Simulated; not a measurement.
Input file for the program: R-wB97M-V/def2-TZVPPD on C4H6 (SMILES C=CC=C). Files ending in .json are basis or fitting sets from the Basis Set Exchange.

Input:
```yaml
crystal:
  periodic: [false, false, false]
  atoms:
    - {symbol: C, position_ang: [-1.69383132, -0.65974800, 3.13185021]}
    - {symbol: C, position_ang: [-0.73194702, 0.25647584, 3.00174626]}
    - {symbol: C, position_ang: [0.68848169, -0.04060745, 3.07234231]}
    - {symbol: C, position_ang: [1.65096097, 0.86446566, 2.88240259]}
    - {symbol: H, position_ang: [-1.45816214, -1.70191412, 3.31383859]}
    - {symbol: H, position_ang: [-2.74093627, -0.39665518, 3.06807779]}
    - {symbol: H, position_ang: [-1.00022610, 1.29310728, 2.81864523]}
    - {symbol: H, position_ang: [0.95650522, -1.07233414, 3.28164306]}
    - {symbol: H, position_ang: [2.69815995, 0.60022856, 2.93952647]}
    - {symbol: H, position_ang: [1.41552120, 1.90109330, 2.67087578]}
basis:
  gaussian:
    orbitals: def2-TZVPPD.json
hamiltonian:
  xc: {name: wB97M-V}
scf: {lower_state_search: off}
```

The log:

```
WARN dft: RAYON_NUM_THREADS=1 ignored (pool sized by the plan → 1); use --threads N
Functional definition: wB97M-V
these checks for a lower state are left out or cut short: stability, starts, cluster_reference, orbital_swaps, neighbouring_geometries, increment
integrals: 0.17 GiB planned
1050 factors; their error is unknown
integrals: 0.20 GiB planned
344 factors; integrals over basis functions are off by at most 2.2e-5 eV
mean field: 1.70 GiB planned
mean field evaluation 1: about -4239.9072 eV, gradient 4.2e1 eV
mean field evaluation 2: about -4242.3643 eV, gradient 2.7e1 eV
mean field evaluation 4: about -4244.0383 eV, gradient 1.9e0 eV
mean field evaluation 8: about -4244.0579 eV, gradient 3.1e-2 eV
mean field evaluation 16: about -4244.0326 eV, gradient 7.1e-5 eV
mean field -4244.03256204 eV, -155.9653199465 hartree, gradient 3.0e-6 eV, S^2 0.000000; 0 other end points of the search recorded, 0 dependent functions left out
reference -4244.03261392 eV, -155.9653218528 hartree; 15, 15 occupied and 235, 235 virtual orbitals, 1050 factors
Total energy: -4244.03261392 eV, -155.9653218528 hartree
Checks for a lower state left out: stability, starts, cluster_reference, orbital_swaps, neighbouring_geometries, increment
```

The calculation finished and met its thresholds.

Cost: about 10 core-seconds (a rough figure).
